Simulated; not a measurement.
System: sum formula H$_{8}$Si$_{3}$NO, net charge 0, doublet state. It need not be the lowest isomer of its formula. SMILES: [SiH3]N[SiH]O[SiH3]
Geometry from a B3LYP-D3(BJ)/def2-TZVP optimisation:
```xyz
13

Si    -0.0422    -1.0574    -0.6225
N     -1.0400    -0.3361     0.5942
Si    -2.5640     0.4852     0.4370
O      1.4729    -0.4145    -0.6182
Si     2.4425     0.6907     0.1149
H     -0.6887    -0.7519    -1.9301
H     -0.7325    -0.4885     1.5472
H     -2.5192     1.8039     1.1153
H     -2.8168     0.6714    -1.0066
H     -3.6777    -0.2886     1.0382
H      2.2585     0.6394     1.5856
H      2.1176     2.0552    -0.3606
H      3.8467     0.3693    -0.2151
```
Charge 0, spin multiplicity 2.


Wanted: enthalpy of formation at 298 K (from the atomisation energy, B3LYP-D3(BJ)/def2-TZVP harmonic zero-point and thermal terms from the program, and the atoms' enthalpies of formation in the G2/97 table, which holds older values for B and Si; no spin-orbit terms, and no core term in the frozen-core levels), in kcal/mol. Cores are frozen in the correlated levels unless marked. UHF or UKS for open shells. Spin-orbit coupling is left out. No relativistic terms. The coupled-cluster limit lacks core correlation, which all-electron functionals hold. Basis-set limits of correlation are two-point, X^-3; Hartree-Fock from the larger set.

```csv
level,program,enthalpy of formation at 298 K (kcal/mol)
HF/6-31G,unnamed code,347.9
```

Task: Estimate the value at CCSD(T)/CBS(cc-pV(T+d)Z,cc-pV(Q+d)Z) as computed with an electronic-structure code.

Result: -76.4 kcal/mol, so HF/6-31G differs from it by 424.3 kcal/mol.
